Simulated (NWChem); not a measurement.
# One shape, several levels: doublet [C2H4F2]+

Aim: a comparison of 4 runs (UM06-2X/6-311+G**, U-wB97X/6-311+G**, UB2PLYP/6-311+G**, UCAM-B3LYP/6-311+G**) of doublet [C2H4F2]+. 

Program for the calculation: NWChem 7.3.0.

### 1 The structure to begin with

The species is [C2H4F2]+ (8 atoms), meant as a doublet with charge +1. SMILES of the parent species: `CC(F)F`. The coordinates come from a PBE0-D4/def2-TZVP relaxation. That shape belongs to the parent species and isn't relaxed for this state.

Bond lengths: C1–C2 1.497 Å, C2–F3 1.361 Å, C2–F4 1.361 Å, C1–H5 1.091 Å, C1–H6 1.091 Å, C1–H7 1.090 Å, C2–H8 1.095 Å. Some angles: C1–C2–F3 110.3°, C1–C2–F4 110.3°, F3–C2–F4 107.0°, C1–C2–H8 114.0°, F3–C2–H8 107.5°, F4–C2–H8 107.5°, C2–C1–H5 109.4°, C2–C1–H6 109.9°, C2–C1–H7 109.9°, H5–C1–H6 109.3°.

### 2 The energy at UM06-2X/6-311+G(d,p) (run 1)

File run.py:

```python
from ase import Atoms
from ase.calculators.nwchem import NWChem

system = Atoms(['C', 'C', 'F', 'F', 'H', 'H', 'H', 'H'], positions=[
    [0.003300, 0.777600, 0.023300],
    [-0.052000, -0.718200, -0.008200],
    [0.925500, -1.243400, 0.779100],
    [0.168200, -1.172100, -1.271900],
    [0.981400, 1.111900, -0.325400],
    [-0.157200, 1.132800, 1.041800],
    [-0.771000, 1.190600, -0.624000],
    [-1.006100, -1.136400, 0.329500],
])

calc = NWChem(
    label='job',
    theory='dft',
    memory='2200 mb',
    basis='6-311+G**',
    basispar='spherical bse',
    charge=1,
    dft={'xc': 'm06-2x', 'mult': '2', 'grid': 'fine', 'convergence': 'energy 1e-08', 'iterations': '100', 'mulliken': None, 'print': 'low'},
    task='energy',
)
system.calc = calc

print("Total energy (eV):", round(system.get_potential_energy(), 6))
```

The run is started by

```
$ export ASE_NWCHEM_COMMAND="nwchem PREFIX.nwi > PREFIX.nwo"
$ python run.py
```

What it wrote:

```text
Total energy (eV): -7559.882839
```

The calculator wrote job.nwi:

```
title "job"

permanent_dir job

scratch_dir job

start job

geometry units angstrom nocenter noautosym noautoz
  C  3.3000000000000000e-03 7.7759999999999996e-01 2.3300000000000001e-02
  C  -5.1999999999999998e-02 -7.1819999999999995e-01 -8.2000000000000007e-03
  F  9.2549999999999999e-01 -1.2434000000000001e+00 7.7910000000000001e-01
  F  1.6819999999999999e-01 -1.1720999999999999e+00 -1.2719000000000000e+00
  H  9.8140000000000005e-01 1.1119000000000001e+00 -3.2540000000000002e-01
  H  -1.5720000000000001e-01 1.1328000000000000e+00 1.0418000000000001e+00
  H  -7.7100000000000002e-01 1.1906000000000001e+00 -6.2400000000000000e-01
  H  -1.0061000000000000e+00 -1.1364000000000001e+00 3.2950000000000002e-01
end

charge 1

memory 2200 mb

basis spherical bse noprint
   * library 6-311+G**
end

dft
  xc m06-2x
  mult 2
  grid fine
  convergence energy 1e-08
  iterations 100
  mulliken
  print low
end

task dft energy
```

job.nwo:

```text
Northwest Computational Chemistry Package (NWChem) 7.3.0
             --------------------------------------------------------

           Job information
           ---------------

    nwchem branch   = 7.3.0
    use scalapack   = T
    input           = job.nwi
    prefix          = job.
    data base       = job/job.db
    status          = startup
    nproc           =        1

           Memory information
           ------------------

[... 5 lines left out ...]
    hardfail = no
[... 38 lines left out ...]
            Nuclear Dipole moment (a.u.)
[... 103 lines left out ...]
         Total DFT energy =     -277.820572307380
[... 1 line left out ...]
           Coulomb energy =      258.998940900141
[... 1 line left out ...]
 Nuclear repulsion energy =      132.710591533000
[... 45 lines left out ...]
    Atom       Charge   Shell Charges
 -----------   ------   -------------------------------------------------------
    1 C    6     0.21   0.00  0.00  0.06  0.01  0.12 -0.00  0.02  0.00 -0.00  0.00
    2 C    6     0.20  -0.00 -0.00  0.06  0.00  0.11 -0.00  0.01  0.00  0.00  0.03
    3 F    9     0.21   0.00  0.00  0.07  0.00  0.12 -0.00  0.03 -0.00 -0.00 -0.00
[... 4 lines of this table left out ...]
    8 H    1     0.14   0.06  0.07  0.01 -0.00

     --------------------------
     Expectation value of S2:
     --------------------------
      <S2> =      0.7545 (Exact =     0.7500)

 Task  times  cpu:       59.4s     wall:       59.4s
 Total times  cpu:       59.4s     wall:       59.4s
```

Run time: 61 s. Hardware: 1 thread of Intel Xeon Platinum 8488C (Sapphire Rapids), shared host; peak memory 0.12 GiB.

### 3 The energy at U-wB97X/6-311+G(d,p) (run 2)

File c2h4f2.nw:

```
start c2h4f2
title "C2H4F2 wB97X"
memory total 2200 mb
charge 1

geometry units angstroms noautosym nocenter noautoz
 C     0.003300    0.777600    0.023300
 C    -0.052000   -0.718200   -0.008200
 F     0.925500   -1.243400    0.779100
 F     0.168200   -1.172100   -1.271900
 H     0.981400    1.111900   -0.325400
 H    -0.157200    1.132800    1.041800
 H    -0.771000    1.190600   -0.624000
 H    -1.006100   -1.136400    0.329500
end

basis "ao basis" spherical bse
 * library 6-311+G**
end

dft
 xc wb97x
 mult 2
 grid fine
 convergence energy 1e-08
 maxiter 100
 mulliken
end

task dft energy
```

The run is started by

```
$ nwchem c2h4f2.nw > c2h4f2.out
```

What it wrote:

```text
[...]
          Wavefunction type:  spin polarized.
          No. of atoms     :     8
          No. of electrons :    33
[...]
          Charge           :     1
          Spin multiplicity:     2
[...]
          AO basis - number of functions:   112
[...]
              XC Information
              --------------
                       wb97x  Method XC Functional
                     Hartree-Fock (Exact) Exchange  1.000
                         wb97x Exchange Functional  1.000
                      wb97x Correlation Functional  1.000
[...]
 d= 0,ls=0.0,diis     1   -277.6164047090 -4.10D+02  6.02D-03  6.30D-01     9.1
[...]
 d= 0,ls=0.0,diis    17   -277.8717647232 -2.01D-09  6.49D-08  3.50D-11   157.1
[...]
         Total DFT energy =     -277.871764723209
      One electron energy =     -636.884614560007
           Coulomb energy =      259.115595809830
    Exchange-Corr. energy =      -32.813337506032
 Nuclear repulsion energy =      132.710591533000
[...]
      Total Density - Mulliken Population Analysis
     ---------------------------------------------
    Atom       Charge   Shell Charges
 -----------   ------   -------------------------------------------------------
    1 C    6     6.37   1.11  0.88  0.64  0.76  1.56  0.54  0.83  0.06 -0.04  0.04
    2 C    6     6.01   1.11  0.88  0.55  0.82  1.44  0.36  0.53  0.09  0.03  0.20
    3 F    9     8.89   1.08  0.92  1.16  1.11  2.32  0.86  1.53 -0.07 -0.02  0.01
    4 F    9     8.89   1.08  0.92  1.16  1.11  2.32  0.86  1.53 -0.07 -0.02  0.01
    5 H    1     0.73   0.26  0.44  0.00  0.02
    6 H    1     0.74   0.26  0.45  0.00  0.02
    7 H    1     0.74   0.26  0.45  0.00  0.02
    8 H    1     0.63   0.24  0.40 -0.03  0.02
[...]
      <S2> =      0.7534 (Exact =     0.7500)
[...]
```

Run time: 2.6 min. Hardware: 1 thread of Intel Xeon Platinum 8488C (Sapphire Rapids), shared host; peak memory 0.11 GiB.

### 4 A single-point energy at UB2PLYP/6-311+G(d,p) (run 3)

File c2h4f2.nw:

```
echo
start c2h4f2
title "C2H4F2 B2PLYP"
memory 2200 mb
charge 1

geometry noautosym nocenter noautoz
  C     0.003300    0.777600    0.023300
  C    -0.052000   -0.718200   -0.008200
  F     0.925500   -1.243400    0.779100
  F     0.168200   -1.172100   -1.271900
  H     0.981400    1.111900   -0.325400
  H    -0.157200    1.132800    1.041800
  H    -0.771000    1.190600   -0.624000
  H    -1.006100   -1.136400    0.329500
end

basis spherical bse
  * library 6-311+G**
end

dft
  xc hfexch 0.53 becke88 0.47 lyp 0.73 mp2 0.27
  dftmp2 semidirect
  mult 2
  grid fine
  convergence energy 1e-08
  iterations 100
  mulliken
end

mp2
  freeze core 4
end

task dft energy
```

The run is started by

```
$ nwchem c2h4f2.nw > c2h4f2.out
```

What it wrote:

```text
[...]
          Wavefunction type:  spin polarized.
          No. of atoms     :     8
          No. of electrons :    33
[...]
          Charge           :     1
          Spin multiplicity:     2
[...]
          AO basis - number of functions:   112
[...]
              XC Information
              --------------
                     Hartree-Fock (Exact) Exchange  0.530
                    Becke 1988 Exchange Functional  0.470
              Lee-Yang-Parr Correlation Functional  0.730
[...]
 d= 0,ls=0.0,diis     1   -277.2448013839 -4.10D+02  6.09D-03  5.99D-01     3.4
[...]
 d= 0,ls=0.0,diis    17   -277.4794685070 -7.52D-10  8.35D-08  8.21D-11    52.4
[...]
         Total DFT energy =     -277.479468507047
      One electron energy =     -636.861122501322
           Coulomb energy =      259.106921815563
    Exchange-Corr. energy =      -32.435859354289
 Nuclear repulsion energy =      132.710591533000
[...]
      Total Density - Mulliken Population Analysis
     ---------------------------------------------
    Atom       Charge   Shell Charges
 -----------   ------   -------------------------------------------------------
    1 C    6     6.33   1.10  0.89  0.63  0.76  1.54  0.52  0.81  0.06 -0.04  0.04
    2 C    6     5.92   1.10  0.89  0.54  0.82  1.42  0.33  0.50  0.09  0.03  0.20
    3 F    9     8.94   1.08  0.92  1.15  1.11  2.34  0.88  1.56 -0.08 -0.02  0.01
    4 F    9     8.94   1.08  0.92  1.15  1.11  2.34  0.88  1.56 -0.08 -0.02  0.01
    5 H    1     0.73   0.26  0.45  0.00  0.03
    6 H    1     0.75   0.26  0.46  0.01  0.03
    7 H    1     0.75   0.26  0.46  0.01  0.03
    8 H    1     0.64   0.24  0.40 -0.03  0.02
[...]
      <S2> =      0.7574 (Exact =     0.7500)
[...]
  Basis functions       =    112
[...]
```

Wall time 60 s (1 thread of Intel Xeon Platinum 8488C (Sapphire Rapids), shared host); peak memory 0.39 GiB.

### 5 The energy at UCAM-B3LYP/6-311+G(d,p) (run 4)

File run.xyz:

```xyz
8
C2H4F2 CAM-B3LYP
C      0.003300     0.777600     0.023300
C     -0.052000    -0.718200    -0.008200
F      0.925500    -1.243400     0.779100
F      0.168200    -1.172100    -1.271900
H      0.981400     1.111900    -0.325400
H     -0.157200     1.132800     1.041800
H     -0.771000     1.190600    -0.624000
H     -1.006100    -1.136400     0.329500
```

File run.nw:

```
start run
title "C2H4F2 CAM-B3LYP"
memory 2200 mb
charge 1

geometry units angstroms noautosym nocenter noautoz
  load run.xyz
end

basis spherical bse
  * library 6-311+G**
end

dft
  xc xcamb88 1.00 lyp 0.81 vwn_5 0.19 hfexch 1.00
  cam 0.33 cam_alpha 0.19 cam_beta 0.46
  mult 2
  grid fine
  convergence energy 1e-08
  direct
  maxiter 100
  mulliken
end

task dft energy
```

The run is started by

```
$ nwchem run.nw > run.out
```

What it wrote:

```text
[...]
          Wavefunction type:  spin polarized.
          No. of atoms     :     8
          No. of electrons :    33
[...]
          Charge           :     1
          Spin multiplicity:     2
[...]
          AO basis - number of functions:   112
[...]
              XC Information
              --------------
                     Hartree-Fock (Exact) Exchange  1.000
                   CAM-Becke88 Exchange Functional  1.000
                      VWN V Correlation Functional  0.190 local
              Lee-Yang-Parr Correlation Functional  0.810
[...]
 d= 0,ls=0.0,diis     1   -277.5887976955 -4.10D+02  6.79D-03  6.42D-01     8.7
[...]
 d= 0,ls=0.0,diis    17   -277.8464959031 -5.83D-10  2.78D-08  1.07D-11   151.3
[...]
         Total DFT energy =     -277.846495903125
      One electron energy =     -636.893053244352
           Coulomb energy =      259.115408005234
    Exchange-Corr. energy =      -32.779442197008
 Nuclear repulsion energy =      132.710591533000
[...]
      Total Density - Mulliken Population Analysis
     ---------------------------------------------
    Atom       Charge   Shell Charges
 -----------   ------   -------------------------------------------------------
    1 C    6     6.34   1.10  0.88  0.66  0.76  1.53  0.52  0.83  0.05 -0.04  0.04
    2 C    6     5.98   1.10  0.88  0.57  0.82  1.42  0.34  0.53  0.08  0.03  0.19
    3 F    9     8.91   1.08  0.92  1.17  1.11  2.30  0.86  1.53 -0.06 -0.01  0.01
    4 F    9     8.91   1.08  0.92  1.17  1.11  2.30  0.86  1.53 -0.06 -0.01  0.01
    5 H    1     0.73   0.26  0.43  0.02  0.02
    6 H    1     0.75   0.26  0.44  0.02  0.02
    7 H    1     0.75   0.26  0.44  0.02  0.02
    8 H    1     0.64   0.24  0.39 -0.02  0.02
[...]
      <S2> =      0.7537 (Exact =     0.7500)
[...]
```

Run time: 2.5 min. Hardware: 1 thread of Intel Xeon Platinum 8488C (Sapphire Rapids), shared host; peak memory 0.11 GiB.

### 6 The series

| run | level | frozen core orbitals | energy (Eh) | ⟨S²⟩ | wall time |
| --- | --- | --- | --- | --- | --- |
| 1 | UM06-2X/6-311+G** | – | -277.820572 | 0.754 | 61 s |
| 2 | U-wB97X/6-311+G** | – | -277.871765 | 0.753 | 2.6 min |
| 3 | UB2PLYP/6-311+G** | 4 | -277.718241 | 0.757 | 60 s |
| 4 | UCAM-B3LYP/6-311+G** | – | -277.846496 | 0.754 | 2.5 min |

### 7 Outcome

| quantity | value |
| --- | --- |
| run 4: total energy | -277.84650 Eh |
| run 4: HOMO energy (highest over α and β) | -19.80 eV |
| run 4: LUMO energy (lowest over α and β) | -13.96 eV |
| run 4: ⟨S²⟩ | 0.754 |

What this shows: Totals of different functionals can't be ranked against each other. All runs together took 7.2 min, the longest 2.6 min.
